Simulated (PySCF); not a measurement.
Molecule: `COC[P@H](C)=O`, C$_{3}$H$_{9}$O$_{2}$P.

Bonds (- single, = double, # triple, : aromatic): C1-O2, O2-C3, C3-P4, P4-C5, P4=O6. C1 carries H7, H8, H9; C3 carries H10, H11; P4 carries H12; C5 carries H13, H14, H15. Stereochemistry as in COC[P@H](C)=O. H10 is pro-R; H11 is pro-S.

Frames of a GFN2-xTB Langevin trajectory at 600 K; GIAO PBE0/pcSseg-1 shieldings in PySCF 2.14, gas phase, non-relativistic; equivalent atoms averaged within each frame.

Shifts are taken against calculated references (same method and geometry level): TMS for ¹³C (186.93 ppm) and ¹H (31.72 ppm); H2O for ¹⁷O (336.08 ppm); ³¹P (318.38 ppm) vs H3PO4. The references are static minima.

How do the shifts (ppm) fluctuate along the trajectory?

## Answers


```csv
time (fs),C3,C1,C5,O6,O2,P4,H12,H10,H11,H7/H8/H9
optimised geometry,75.3,60.3,15.1,84.2,10.3,-19.7,7.74,3.18,4.14,3.75
250,81.6,61.4,12.5,97.3,21.9,-19.5,7.79,4.83,4.08,3.97
425,71.1,54.3,20.0,104.4,0.8,-27.1,7.87,4.52,3.47,3.17
625,71.9,55.6,19.8,83.1,10.0,-43.8,7.71,3.68,3.67,2.94
800,75.0,68.0,21.7,118.7,10.7,1.9,8.53,1.88,4.59,5.48
1000,68.4,63.4,14.3,80.4,-7.1,-25.2,7.22,3.99,3.66,3.89
mean of frames,73.6,60.5,17.7,96.8,7.2,-22.7,7.82,3.78,3.89,3.89
standard deviation,5.1,5.7,4.0,15.8,11.0,16.5,0.47,1.15,0.45,0.99
```

5 frames give an uncertainty of the mean of about the standard deviation over 2.2 at best, since frames this close in time may not be independent; classical motion lacks zero-point vibration, and the reference would need the same averaging.

Cost: 6 timed runs behind this (PBE0/pcSseg-1 NMR shielding; inputs of 15 atoms) needed 39 to 53 s of wall time each (median 47 s), on one thread of Intel Xeon at 2.5 GHz (where recorded). Some hosts were shared with other jobs, which can slow a run.
